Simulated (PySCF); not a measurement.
Gas-phase reaction: t-C₂H₂Cl₂ + 2 C₃H₄ (allene) ⇌ 2 CH₂Cl + 3 C₂H₂ (acetylene)

Method: PySCF energies plus ideal-gas RRHO corrections (1 bar). † marks an energy on the PBE0/def2-TZVP geometry and frequencies; other levels use their own. CCSD(T) freezes the core. Open shells (unrestricted): CH₂Cl (multiplicity 2); the rest are closed-shell singlets. B3LYP is the form with VWN-RPA correlation. CH₂Cl: computed as isolated molecules; such fragments, hydroxides, amides, oligomers or adducts are transient or little studied in the gas. CCSD(T) isn't extrapolated to the basis-set limit.

```csv
level,"ΔH°(298 K), kJ"
B3LYP/def2-TZVP†,?
BLYP/def2-TZVP†,?
CCSD(T)/def2-SVP†,551
HF/def2-TZVP†,402
PBE/def2-TZVP†,?
PBE0/def2-SVP†,624
PBE0/def2-TZVP,?
r2SCAN/def2-TZVP†,567
LDA/def2-TZVP†,712
ωB97M-V/def2-TZVP†,562
ωB97X-V/def2-TZVP†,569
```

Some entries are withheld; supply them.


- B3LYP/def2-TZVP†, ΔH°(298 K), kJ: 542
- BLYP/def2-TZVP†, ΔH°(298 K), kJ: 530
- PBE/def2-TZVP†, ΔH°(298 K), kJ: 595
- PBE0/def2-TZVP, ΔH°(298 K), kJ: 588
